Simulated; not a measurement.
Geometry (Å), basis def2-TZVP:
```xyz
2

S      0.00000     0.00000    -0.07926
H      0.00000     0.00000     1.26809
```

Output of a run of the program:

```
Functional definition: PBE0
integrals: 0.00 GiB planned
315 factors; their error is unknown
mean field: 0.09 GiB planned
mean field evaluation 1: about -10846.5563 eV, gradient 5.9e0 eV
mean field evaluation 2: about -10846.7115 eV, gradient 3.6e0 eV
mean field evaluation 4: about -10846.7649 eV, gradient 1.6e-1 eV
mean field evaluation 8: about -10846.7902 eV, gradient 2.6e-3 eV
mean field evaluation 16: about -10846.7902 eV, gradient 3.4e-5 eV
mean field -10846.79024518 eV, -398.6121892920 hartree, gradient 3.4e-5 eV, S^2 0.755372; 0 other end points of the search recorded, 0 dependent functions left out
the calculation of the forces begins
reference -10846.79026144 eV, -398.6121898895 hartree; 9, 8 occupied and 34, 35 virtual orbitals, 315 factors
relax step   1: F+E_penalty+E_count = -10846.79024518 eV  Δ(F+E_penalty+E_count) = +0.000e0 eV  max|allowed force component| = 4.165e-2 eV/Å  Δτ_max = 0.0000 Å  (26 SCF iters, accepted)
these checks for a lower state are left out or cut short: starts, cluster_reference, orbital_swaps, neighbouring_geometries, increment
integrals: 0.00 GiB planned
315 factors; their error is unknown
mean field: 0.09 GiB planned
mean field -10846.79027351 eV, -398.6121903328 hartree, gradient 5.0e-5 eV, S^2 0.755372; 0 other end points of the search recorded, 0 dependent functions left out
the calculation of the forces begins
reference -10846.79028977 eV, -398.6121909304 hartree; 9, 8 occupied and 34, 35 virtual orbitals, 315 factors
relax step   2: F+E_penalty+E_count = -10846.79027351 eV  Δ(F+E_penalty+E_count) = -2.832e-5 eV  max|allowed force component| = 1.597e-2 eV/Å  Δτ_max = 0.0005 Å  (21 SCF iters, accepted)
these checks for a lower state are left out or cut short: starts, cluster_reference, orbital_swaps, neighbouring_geometries, increment
integrals: 0.00 GiB planned
315 factors; their error is unknown
mean field: 0.09 GiB planned
mean field -10846.79027836 eV, -398.6121905114 hartree, gradient 3.4e-5 eV, S^2 0.755371; 0 other end points of the search recorded, 0 dependent functions left out
the calculation of the forces begins
reference -10846.79029462 eV, -398.6121911089 hartree; 9, 8 occupied and 34, 35 virtual orbitals, 315 factors
relax step   3: F+E_penalty+E_count = -10846.79027836 eV  Δ(F+E_penalty+E_count) = -4.858e-6 eV  max|allowed force component| = 3.698e-5 eV/Å  Δτ_max = 0.0003 Å  (20 SCF iters, accepted)
integrals: 0.00 GiB planned
315 factors; their error is unknown
mean field: 0.09 GiB planned
mean field evaluation 32: about -10846.7650 eV, gradient 1.6e-1 eV
mean field -10846.79027836 eV, -398.6121905114 hartree, gradient 3.4e-5 eV, S^2 0.755371; 1 other end points of the search recorded, 0 dependent functions left out
the calculation of the forces begins
reference -10846.79029462 eV, -398.6121911089 hartree; 9, 8 occupied and 34, 35 virtual orbitals, 315 factors
Total energy: -10846.79029462 eV, -398.6121911089 hartree
Atom 0 at    -0.000000    -0.000000    -0.078459 Å, force    -0.000000    -0.000000    -0.000037 eV/Å
Atom 1 at     0.000000     0.000000     1.267294 Å, force     0.000000    -0.000000     0.000037 eV/Å
Dipole moment:     0.000000     0.000000     0.187079 e Å
```

Task: Write an input that produces this run.

Result: This is not unique; one that fits is 
Input:
```yaml
crystal:
  periodic: [false, false, false]
  atoms:
    - {symbol: S, position_ang: [-0.00000000, -0.00000000, -0.07925565]}
    - {symbol: H, position_ang: [0.00000000, 0.00000000, 1.26809037]}
basis:
  gaussian:
    orbitals: def2-TZVP
hamiltonian:
  xc: {name: PBE0}
magnetization: {spin_polarized: true, initial_magnetization: 1}
relax: {f_tol: 0.003, max_steps: 100}
```
